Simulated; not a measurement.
Reaction (hydrogenolysis of a C–N bond): `CNC(N)O` + H₂ → `CNCO` + NH₃

Program: an electronic-structure code. Geometries: PBE0-D4/def2-TZVP. ΔE: electronic, gas phase. CCSD(T)/CBS is the MP2 limit (def2-TZVPP, def2-QZVPP) plus CCSD(T) − MP2 in def2-TZVPP, frozen cores. This one scheme is used for every species. Functionals use def2-TZVPP. B3LYP here is the variant with VWN-RPA as its local correlation; programs differ in this. One conformer a species, not always the lowest.

`CNC(N)O`:

Z-matrix (Å, degrees):
```
C
N 1 1.452
H 1 1.094 2 109.0
H 1 1.097 2 114.0 3 120.8
H 1 1.091 2 109.3 3 -117.2
C 2 1.430 1 114.3 3 -60.3
H 2 1.015 1 110.3 3 176.7
O 6 1.415 2 109.8 1 -63.9
N 6 1.439 2 114.2 1 174.6
H 6 1.100 2 106.9 1 55.4
H 8 0.963 6 106.8 2 -171.6
H 9 1.015 6 109.6 2 59.3
H 9 1.013 6 109.9 2 -59.0
```

H₂:

Z-matrix (Å, degrees):
```
H
H 1 0.746
```

`CNCO`:

Cartesian coordinates in Å:
```
C -0.258 -1.402 -0.203
N 0.146 -0.226 0.536
C 0.112 0.987 -0.238
O 0.322 2.100 0.582
H -0.184 -2.281 0.439
H 0.336 -1.593 -1.112
H -1.303 -1.301 -0.506
H 1.075 -0.349 0.923
H -0.866 1.023 -0.741
H 0.889 1.045 -1.015
H -0.269 1.999 1.335
```

NH₃:

```xyz
4

N    -0.067    0.271   -0.036
H     0.893    0.083   -0.297
H    -0.175   -0.018    0.928
H    -0.652   -0.336   -0.596
```

```csv
level,ΔE (kJ/mol),difference from CCSD(T)/CBS
PBE-D4,-46.8,3.5
r2SCAN-D4,-45.3,5.0
PBE0-D4,-49.8,0.5
B3LYP-D4,-50.7,-0.4
ωB97X-V,-46.6,3.7
ωB97M-V,-47.3,3.0
B2PLYP,-54.5,-4.2
PBE,-52.2,-1.9
r2SCAN,-46.8,3.5
PBE0,-54.3,-4.0
B3LYP,-59.2,-8.9
HF/def2-TZVPP,-65.5,-15.2
MP2/def2-TZVPP,-46.9,3.4
SCS-MP2/def2-TZVPP,-50.7,-0.4
CCSD/def2-TZVPP,-53.5,-3.2
CCSD(T)/def2-TZVPP,-49.0,1.3
HF/def2-QZVPP,-66.4,-16.1
MP2/def2-QZVPP,-47.9,2.4
SCS-MP2/def2-QZVPP,-51.8,-1.5
HF/CBS(def2),-66.6,-16.3
MP2/CBS(def2),-48.2,2.1
CCSD/CBS(def2),-54.8,-4.5
CCSD(T)/CBS,-50.3,0
```

Largest T1 diagnostic among the species: 0.010.

The D4 term adds +8.5 kJ/mol with B3LYP and +4.6 kJ/mol with PBE0; it sums over pairs of atoms, weighted by their polarisabilities, and B3LYP, whose exchange is more repulsive, gets the larger term. In def2-TZVPP, CCSD(T) changes the Hartree–Fock value by +16.5 kJ/mol (the triples alone add +4.4 kJ/mol) and MP2 changes it by +18.6 kJ/mol.

CCSD(T)/CBS has its own doubt, a few kJ/mol and more with outer-core shells, so smaller differences from it don't rank the levels.

Wall-clock times of runs on species here (2 to 13 atoms): B97M-V/def2-TZVPP single point (3 runs), 0.15 to 11 s each on 2 threads; PBE-D4/def2-TZVPP single point (4 runs), 0.1 to 3 s each on 2 to 4 threads; r2SCAN-D4/def2-TZVPP single point (4 runs), 0.2 to 5.5 s each on 2 to 4 threads; wB97M-V/def2-TZVPP single point (4 runs), 0.15 to 14 s each on 2 to 4 threads; PBE0-D4/def2-TZVP relaxation (4 runs), 0.15 to 25 s each on 2 to 4 threads; CCSD(T)/def2-TZVPP single point (4 runs), 0.1 s to 2.4 min each on 2 to 4 threads. They ran on various AMD EPYC, Arm Neoverse and Intel Xeon processors (where recorded). Some hosts were shared, so the times are rough. The program was a development build.
